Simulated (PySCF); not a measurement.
An unknown is described by computed data only.

Formula: C4H5Cl.

| Item | Value |
| --- | --- |
| 13C NMR | chemical shifts (computed TMS as zero) by class: 75.8 (1 C), 65.9 (1 C), 49.2 (1 C), 28.2 (1 C) ppm [GIAO KT3/pcSseg-2] |
| Dipole | 1.49 D [CAM-B3LYP/def2-SVPD] |
| NMR, other nuclei | isotropic shieldings of nuclei other than C and H, by class: 823 (1 Cl) ppm [GIAO KT3/pcSseg-2] |
| Triplet | lowest triplet excitation (Tamm–Dancoff): 5.33 eV [TDA CAM-B3LYP/def2-SVPD] |
| 1H NMR | chemical shifts (computed TMS as zero) by class: 3.55 (2 H), 2.68 (2 H), 1.84 (1 H) ppm [GIAO KT3/pcSseg-2] |
| Rotational structure | rotational constants A, B, C: 26.789, 1.490, 1.437 GHz [PBE0-D3(BJ)/def2-SVP] |
| Valence photoelectron | vertical ionisation energy: 10.49 eV [ΔSCF CAM-B3LYP/def2-SVPD] |

Gas-phase values; electronic properties from PySCF, density fitting. Levels stand in brackets. Geometry: PBE0-D3(BJ)/def2-SVP, one conformer, isolated molecule. NMR classes are plain means over equivalent atoms (diastereotopic ones count apart unless rotation or inversion swaps them), as if these changed places fast.

Question: Give a SMILES that accounts for the data.

Answer: Numbering: `[CH:1]#[C:2][CH2:3][CH2:4][Cl:5]`. Its formula, C4H5Cl, gives 2 degrees of unsaturation: 0 rings and 2 π bonds in the structure found. 4 carbons fall into 4 classes; from least to most shielded: alkyne carbon [C2] (75.8 ppm), terminal alkyne carbon [C1] (65.9 ppm), sp3 C–Cl carbon [C4] (49.2 ppm), propargylic carbon [C3] (28.2 ppm). Hydrogen classes from least to most shielded: 2 H on an sp3 C–Cl carbon, C4 (3.55 ppm), 2 H on a propargylic carbon, C3 (2.68 ppm), 1 H on a terminal alkyne carbon, C1 (1.84 ppm). The other shieldings belong to: 823 ppm, alkyl chlorine [Cl5]. The optimised geometry has point group Cs and is an asymmetric top. Structure: `C#CCCCl`. Computed isomers that give other values at the same levels: `ClC=C1CC1` (rotational constant A: 14.354 GHz; this holds for the one conformer computed); `CC1=C(Cl)C1` (rotational constant A: 9.023 GHz; this holds for the one conformer computed); `ClCC1=CC1` (rotational constant A: 14.041 GHz; this holds for the one conformer computed). The assignments are read from this structure; whether some other isomer fits the data as well wasn't checked.

Shape of the structure used: `[CH:1]#[C:2][CH2:3][CH2:4][Cl:5]`: C2–C3–C4–Cl5 180°.

Wall times with 10 atoms in the input: PBE0-D3(BJ)/def2-SVP geometry optimisation (4 runs), 8.5 to 30 s each; KT3/pcSseg-2 NMR shielding, 38 s; TDDFT CAM-B3LYP/def2-SVPD, 76 s. They ran on one thread of Arm Neoverse V1 or Intel Xeon Platinum 8488C (where recorded). This isn't a like-for-like benchmark. Some hosts were shared, so the times are rough.
